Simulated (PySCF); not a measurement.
Calculated NMR data

- shielding tensors at PBE0/pcSseg-1 (GIAO)
- J couplings at B3LYP/pcJ-1
- geometry: GFN2-xTB
- code: PySCF 2.14.0 with density-fitted response routines
- relativity neglected, fast rotation and ring inversion assumed for equivalent nuclei, single conformer, in vacuum

References, each an isolated molecule treated in the same way: TMS for 1H, 13C. Multiplet labels drop J under 1 Hz and among equivalent protons, and merge close values. Unscaled 3J(H,H) run several per cent high. Where no couplings were computed, multiplicities follow the n + 1 count of equivalent neighbours, and m marks all less simple cases (inequivalent or close neighbours, rings, F or P nearby). Shifts are as computed. Against solution values, carbons near 30 ppm lie about +3 ppm off and those near 130 ppm about +5 ppm. Of 1211 compounds with measured shifts, 218 miss one by over three times the rms of a fit or turn the order of signals round; such compounds aren't used in these exercises.

**1.** `C=Cc1cc(C)nnc1C`, C8H10N2. 1H NMR (600 MHz, computed): δ 7.33 (s, 1H), 7.12 (m, 1H), 6.25 (m, 1H), 5.92 (m, 1H), 2.93 (s, 3H), 2.86 (s, 3H). 13C{1H} NMR (computed): δ 162.7, 157.2, 142.4, 137.8, 128.2, 124.6, 24.8, 23.5.

**2.** `C=CCN1N=CC=C1C=C`, C8H10N2. 1H NMR (600 MHz, computed): δ 7.48 (m, 1H), 7.01 (m, 1H), 6.80 (m, 1H), 6.19 (m, 1H), 6.00 (m, 1H), 5.63 (m, 1H), 5.48 (m, 1H), 5.47 (m, 1H), 5.01 (d, 2H). 13C{1H} NMR (computed): δ 146.9, 145.5, 142.0, 131.4, 122.7, 119.5, 109.3, 58.1.

**3.** SMILES c1cnoc1, C3H3NO. 1H NMR (600 MHz, computed): δ 8.68 (d, J = 1.8 Hz, 1H), 8.38 (d, J = 2.1 Hz, 1H), 6.55 (t, J = 2.0 Hz, 1H). 13C{1H} NMR (computed): δ 164.8 (CH), 152.8 (CH), 110.7 (CH).

Wall times: B3LYP/pcJ-1 indirect spin-spin coupling (8 atoms), 17 s; PBE0/pcSseg-1 NMR shielding (3 runs, 8 to 20 atoms), 5.8 s to 2.1 min each. They ran on one thread of Arm Neoverse V1 (where recorded). Each time covers all that its run computed. Some hosts were shared with other jobs.
